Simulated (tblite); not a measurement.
C3H6NO (doublet state).
Z-matrix (Å and degrees, GFN2-xTB geometry), rows numbered from 1:
```
C 
N   1  1.4029
C   2  1.2417  1  125.15
C   3  1.5438  2  124.92  1    -0.19
O   4  1.3179  3  115.49  2    -0.06
H   1  1.0895  2  109.97  3   119.87
H   1  1.0894  2  109.92  3  -119.21
H   1  1.1321  2  106.95  3     0.23
H   3  1.0806  2  119.92  1   179.88
H   4  1.1129  3  102.94  2   123.72
H   4  1.1128  3  102.83  2  -123.74
```

All values are computed: GFN2-xTB (tblite) harmonic vibrations without scaling, gas phase. This tight-binding method is rough: wavenumbers can miss measured ones by several per cent, in bad cases by 10 to 20. One conformer, not necessarily the lowest. Open shells enter through the occupations alone, without spin polarisation, and single modes of such species can be off by tens of per cent.

Harmonic wavenumbers (cm⁻¹): 138.7, 313.5, 314.6, 397.4, 448.9, 723.1, 763.4, 837.5, 903.8, 1037.4, 1050.8, 1091.7, 1175.5, 1209.4, 1262.4, 1274.3, 1349.5, 1351.4, 1416.0, 1434.6, 1777.1, 2459.6, 2673.8, 2723.9, 3000.4, 3007.0, 3056.1.

A = 8884, B = 4868, C = 3277 MHz; mass 72.045 u (most abundant isotopes); point group Cs, symmetry number 1; spin multiplicity 2.

Zero-point energy?

Half the sum of the wavenumbers: 18596 cm⁻¹ = 53.17 kcal/mol.

Entropy at 350 K, 1 bar (ideal gas, RRHO, classical rotation)?

Translation 39.56, rotation 25.71, vibration 10.84, spin (R ln 2) 1.38: S = 77.5 cal/(mol K).

And Cp and H(350 K) − H(0)?

Cp = 23.65 cal/(mol K), of which vibrations give 15.70 (their classical limit is 27 R = 53.7); H(350 K) − H(0) = 5.12 kcal/mol without the zero-point energy, 2.33 from vibrations.

Blend soft modes into free rotors: weight 1/[1 + (100 cm⁻¹/ν̃)⁴] for the oscillator and the rest for a rotor with moment μB/(μ + B), μ = h/(8π²ν), B = 10⁻⁴⁴ kg m². What vibrational entropy results?

10.75 cal/(mol K) in place of 10.84, which changes −T·S at 350 K by +0.03 kcal/mol.

What must be added to the electronic energy to get the Gibbs energy at 350 K and 1 bar?

ZPE + [H(350 K) − H(0)] − T·S = 53.17 + 5.12 − 27.12 = 31.17 kcal/mol.

Hindered rotation and anharmonicity are outside this model. Other conformers, if any are populated, would add a mixing term that is left out.

Cost: the GFN2-xTB harmonic vibrations run behind this (11 atoms in its input) needed 0.18 s (wall time) on one thread of Arm Neoverse V1. The host was shared, so the time is rough.
